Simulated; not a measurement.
Input file for the program: R-wB97X-V/def2-TZVPPD on C2H2 (SMILES C#C) with ghost functions, monomers drawn apart or pushed together. Files ending in .json are basis or fitting sets from the Basis Set Exchange.

Input:
```yaml
crystal:
  periodic: [false, false, false]
  atoms:
    - {symbol: C, position_ang: [-0.43737409, 0.42783225, -1.03061636]}
    - {symbol: C, position_ang: [-0.04093733, 0.04010681, 0.03031240]}
    - {symbol: H, position_ang: [-0.79032340, 0.77302012, -1.97158665]}
    - {symbol: H, position_ang: [0.30879242, -0.30193930, 0.97438525]}
basis:
  gaussian:
    orbitals: def2-TZVPPD.json
    ghost_atoms:
      - {symbol: N, position_ang: [0.75966626, -0.74557494, 6.67418825]}
      - {symbol: N, position_ang: [0.83330547, -0.81651261, 5.58843620]}
hamiltonian:
  xc: {name: wB97X-V}
scf: {lower_state_search: off}
```

Program output:

```
WARN dft: RAYON_NUM_THREADS=1 ignored (pool sized by the plan → 1); use --threads N
Functional definition: wB97X-V
these checks for a lower state are left out or cut short: stability, starts, cluster_reference, orbital_swaps, neighbouring_geometries, increment
integrals: 0.07 GiB planned
820 factors; their error is unknown
integrals: 0.10 GiB planned
216 factors; integrals over basis functions are off by at most 8.8e-5 eV
mean field: 0.66 GiB planned
mean field evaluation 1: about -2102.2681 eV, gradient 3.0e1 eV
mean field evaluation 2: about -2103.6806 eV, gradient 1.7e1 eV
mean field evaluation 4: about -2104.3282 eV, gradient 7.3e-2 eV
mean field evaluation 8: about -2104.3277 eV, gradient 2.7e-3 eV
mean field -2104.32773581 eV, -77.3326179264 hartree, gradient 1.2e-6 eV, S^2 0.000000; 0 other end points of the search recorded, 0 dependent functions left out
reference -2104.32773448 eV, -77.3326178775 hartree; 7, 7 occupied and 175, 175 virtual orbitals, 820 factors
Total energy: -2104.32773448 eV, -77.3326178775 hartree
Checks for a lower state left out: stability, starts, cluster_reference, orbital_swaps, neighbouring_geometries, increment
```

The calculation finished and met its thresholds.

Cost: about 2.8 core-seconds (a rough figure).
